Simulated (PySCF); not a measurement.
Atoms are numbered as in `[CH3:1][CH:2]([CH3:3])[C:4]([NH2:5])=[O:6]`. Hydrogens are named by the atom that carries them. Ha(N5) is cis to the C=O or C=S heteroatom; Hb(N5) is trans to the C=O or C=S heteroatom.

GIAO shifts from PySCF 2.14.0 with density-fitted response routines on PBE0-D3(BJ)/def2-TZVP geometries (one conformer, non-relativistic, equivalent nuclei averaged), against TMS at the same level and in the same medium; PCM means IEF-PCM chloroform.

Measured (solution, not stated per compound (mostly CDCl3 or CCl4); Pretsch, Buehlmann, Badertscher, Structure Determination of Organic Compounds, 4th ed. (2009)): C2 34.9, C1/C3 19.5, H(C2) 2.44, H(C1)/H(C3) 1.18 ppm.

Q: Which unscaled values do B97-2/pcSseg-2, gas; WP04/pcSseg-2, PCM; wB97X-D/pcSseg-2, PCM give, and how close are they?

A: 
```json
{"atoms": "C2", "measured": "34.9", "B97-2/pcSseg-2, gas": "40.5", "WP04/pcSseg-2, PCM": "44.2", "wB97X-D/pcSseg-2, PCM": "41.4"}
{"atoms": "C1/C3", "measured": "19.5", "B97-2/pcSseg-2, gas": "22.5", "WP04/pcSseg-2, PCM": "23.5", "wB97X-D/pcSseg-2, PCM": "22.6"}
{"atoms": "H(C2)", "measured": "2.44", "B97-2/pcSseg-2, gas": "2.07", "WP04/pcSseg-2, PCM": "2.30", "wB97X-D/pcSseg-2, PCM": "2.32"}
{"atoms": "H(C1)/H(C3)", "measured": "1.18", "B97-2/pcSseg-2, gas": "1.12", "WP04/pcSseg-2, PCM": "1.12", "wB97X-D/pcSseg-2, PCM": "1.10"}
```

Mean absolute error for ¹³C: B97-2/pcSseg-2, gas 4.3, WP04/pcSseg-2, PCM 6.7, wB97X-D/pcSseg-2, PCM 4.8 ppm.

Mean absolute error for ¹H: B97-2/pcSseg-2, gas 0.21, WP04/pcSseg-2, PCM 0.10, wB97X-D/pcSseg-2, PCM 0.10 ppm.

Hydrogen bonding in solution deshields acid and N–H amide carbonyl carbons by as much as 10 ppm beyond these values.

Wall time of the runs with 15 atoms in the input: B97-2/pcSseg-2 NMR shielding, 49 s; WP04/pcSseg-2 NMR shielding, 52 s; wB97X-D/pcSseg-2 NMR shielding, 68 s. They ran on one thread of Arm Neoverse V1. Each time covers all that its run computed. The hosts were shared with other jobs.
